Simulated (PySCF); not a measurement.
# UHF/STO-3G run of NO (nitric oxide)

What is the vertical ionisation energy of NO (nitric oxide) at UHF/STO-3G? The job is set up through a Python script.

The calculation is run with PySCF 2.14.0.

3 further runs of the same task are left out: 1 that didn't finish, 2 set aside as unsound or not needed. Runs told in other sessions of the task aren't counted.

### Step 1. The molecule

NO: 2 atoms, total charge 0, spin state doublet. As SMILES, `[N]=O`. The shape is that of a GFN2-xTB optimisation.

Bond lengths: N1–O2 1.155 Å.

### Step 2. The energy at UHF/STO-3G

calc.py reads:

```python
from pyscf import gto

system = gto.M(
    atom='''
N       -0.490230       0.179450      -0.247330
O        0.490230      -0.179450       0.247330
''',
    max_memory=1860,
    verbose=4,
    spin=1,
    basis='sto-3g',
)

mf = system.UHF()
mf.conv_tol = 1e-10
mf.kernel()
if not mf.converged:
    mf = mf.newton().run(mf.mo_coeff, mf.mo_occ)

e_final = mf.e_tot
print('E(%s) = %.9f' % ('HF', e_final))
```

The run is started by

```sh
$ OMP_NUM_THREADS=1 python calc.py
```

The log of the run:

```text
PySCF version 2.14.0

[INPUT] num. atoms = 2
[INPUT] num. electrons = 15
[INPUT] charge = 0
[INPUT] spin (= nelec alpha-beta = 2S) = 1
[INPUT] symmetry False subgroup None
[INPUT] Mole.unit = angstrom
[INPUT] Symbol           X                Y                Z      unit          X                Y                Z       unit  Magmom
[INPUT]  1 N     -0.490230000000   0.179450000000  -0.247330000000 AA   -0.926400438046   0.339111353053  -0.467385962389 Bohr   0.0
[INPUT]  2 O      0.490230000000  -0.179450000000   0.247330000000 AA    0.926400438046  -0.339111353053   0.467385962389 Bohr   0.0

nuclear repulsion = 25.6496318634862
number of shells = 6
number of NR pGTOs = 30
number of NR cGTOs = 10
basis = sto-3g
ecp = {}

******** <class 'pyscf.scf.uhf.UHF'> ********
method = UHF
initial guess = minao
damping factor = 0
level_shift factor = 0
DIIS = <class 'pyscf.scf.diis.CDIIS'>
diis_start_cycle = 1
diis_space = 8
diis_damp = 0
SCF conv_tol = 1e-10
SCF conv_tol_grad = None
SCF max_cycles = 50
direct_scf = True
direct_scf_tol = 1e-13
number electrons alpha = 8  beta = 7
Set gradient conv threshold to 1e-05
init E= -127.639511985446

[... the frontier-level lines of each cycle are left out ...]


[... 78 lines left out ...]
SCF not converged.
SCF energy = -127.524918222502 after 50 cycles  <S^2> = 0.89718259  2S+1 = 2.1421322
[... 1 line left out ...]
******** <class 'pyscf.soscf.newton_ah.SecondOrderUHF'> ********
method = SecondOrderUHF
initial guess = minao
damping factor = 0
level_shift factor = 0
DIIS = <class 'pyscf.scf.diis.CDIIS'>
diis_start_cycle = 1
diis_space = 8
diis_damp = 0
SCF conv_tol = 1e-10
SCF conv_tol_grad = None
SCF max_cycles = 50
direct_scf = True
direct_scf_tol = 1e-13
number electrons alpha = 8  beta = 7
******** <class 'pyscf.scf.uhf.UHF'> Newton solver flags ********
SCF tol = 1e-10
conv_tol_grad = None
max. SCF cycles = 50
direct_scf = True
direct_scf_tol = 1e-13
max_cycle_inner = 12
max_stepsize = 0.05
ah_start_tol = 1e+09
ah_level_shift = 0
ah_conv_tol = 1e-12
ah_lindep = 1e-14
ah_start_cycle = 1
ah_max_cycle = 40
ah_grad_trust_region = 2.5
kf_interval = 4
kf_trust_region = 5
canonicalization = True
Set conv_tol_grad to 1e-05
Initial guess E= -127.524918222502  |g|= 0.0135914
macro= 0  E= -127.526246491192  delta_E= -0.00132827  |g|= 0.0135914  2 KF 8 JK
macro= 1  E= -127.527008178254  delta_E= -0.000761687  |g|= 0.00511914  1 KF 5 JK
macro= 2  E= -127.526918226501  delta_E= 8.99518e-05  |g|= 0.00712878  3 KF 19 JK
macro= 3  E= -127.527465132929  delta_E= -0.000546906  |g|= 0.0073272  3 KF 16 JK
macro= 4  E= -127.527447129992  delta_E= 1.80029e-05  |g|= 0.00799429  3 KF 15 JK
macro= 5  E= -127.527395850484  delta_E= 5.12795e-05  |g|= 0.00849104  3 KF 15 JK
macro= 6  E= -127.528159678765  delta_E= -0.000763828  |g|= 0.014934  2 KF 13 JK
macro= 7  E= -127.528155871921  delta_E= 3.80684e-06  |g|= 0.00965733  3 KF 15 JK
macro= 8  E= -127.529075496219  delta_E= -0.000919624  |g|= 0.0177028  2 KF 13 JK
macro= 9  E= -127.530764515372  delta_E= -0.00168902  |g|= 0.0105542  2 KF 8 JK
macro= 10  E= -127.53182167554  delta_E= -0.00105716  |g|= 0.0135982  2 KF 5 JK
macro= 11  E= -127.531865104837  delta_E= -4.34293e-05  |g|= 0.000324789  2 KF 9 JK
macro= 12  E= -127.531865107652  delta_E= -2.81491e-09  |g|= 1.68228e-05  1 KF 6 JK
macro= 13  E= -127.531865107652  delta_E= 0  |g|= 2.47906e-06  1 KF 2 JK
Canonicalize SCF orbitals
macro X = 14  E=-127.531865107652  |g|= 2.47906e-06  total 31 KF 164 JK
converged SCF energy = -127.531865107652  <S^2> = 0.9863987  2S+1 = 2.2238693
E(HF) = -127.531865108
```

It took 0.79 s on 1 thread of Intel Xeon Platinum 8375C at 2.90GHz (Ice Lake), shared host; peak memory 0.12 GiB.

### Step 3. The singlet cation

run.py reads:

```python
from pyscf import gto

mol = gto.M(
    atom=[
    ('N', (-0.490230, 0.179450, -0.247330)),
    ('O', (0.490230, -0.179450, 0.247330)),
],
    basis='sto-3g',
    spin=0,
    max_memory=1860,
    charge=1,
    verbose=3,
)

myscf = mol.RHF()
myscf.conv_tol = 1e-10
myscf.kernel()
if not myscf.converged:
    myscf = myscf.newton().run(myscf.mo_coeff, myscf.mo_occ)

etot = myscf.e_tot
print(f'total energy: {etot:.8f} hartree')
```

The run is started by

```sh
$ OMP_NUM_THREADS=1 python run.py
```

The log of the run:

```text
converged SCF energy = -127.202766853909
total energy: -127.20276685 hartree
```

Run time: 0.64 s. Hardware: 1 thread of Intel Xeon Platinum 8375C at 2.90GHz (Ice Lake), shared host; peak memory 0.12 GiB.

### Step 4. What came out

At UHF/STO-3G:

```
                                          quantity          value
                          doublet NO: total energy  -127.53187 Eh
                         doublet NO: dipole moment         0.25 D
    doublet NO: HOMO energy (highest over α and β)       -8.83 eV
     doublet NO: LUMO energy (lowest over α and β)        6.72 eV
                                  doublet NO: ⟨S²⟩          0.986
                      singlet cation: total energy  -127.20277 Eh
                       singlet cation: HOMO energy      -29.65 eV
                       singlet cation: LUMO energy       -8.77 eV
                     singlet cation: HOMO–LUMO gap       20.88 eV
vertical ionisation energy (to the singlet cation)       8.955 eV
```

The vertical ionisation energy comes to 8.96 eV (207 kcal/mol). In a minimal basis such a difference can be off by several eV, whatever the method. ⟨S²⟩ (doublet NO) is 0.99 where a pure doublet has 0.75: the reference is spin-contaminated.
